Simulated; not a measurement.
System: 1T (CdI2-type) PtS2. Method: LDA (plane waves, PAW).

Rigid layers, not relaxed at this level (in-plane lattice constant held at 3.562 Å), are moved apart or together:

```csv
run,k mesh,layer repeat (Å),energy against free layers (meV/Å²),gap on the mesh (eV)
1,12×12×8,4.74,-20.92,0.214
2,12×12×8,4.89,-19.24,0.480
3,12×12×8,5.04,-17.28,0.617
4,12×12×6,5.24,-14.60,0.745
5,12×12×6,5.54,-10.85,0.948
6,12×12×6,6.04,-6.02,1.227
7,12×12×6,7.04,-1.41,1.500
8,12×12×4,9.04,-0.03,1.658
```

The lowest energy of these points lies at a layer repeat of 4.74 Å, the shortest one run. The energy is still falling there, so the minimum for these rigid layers lies at a shorter repeat and isn't reached by this scan.

Spin–orbit coupling is not included.

Note: LDA has no dispersion term either, though it tends to give short spacings of layers, chains or molecules.
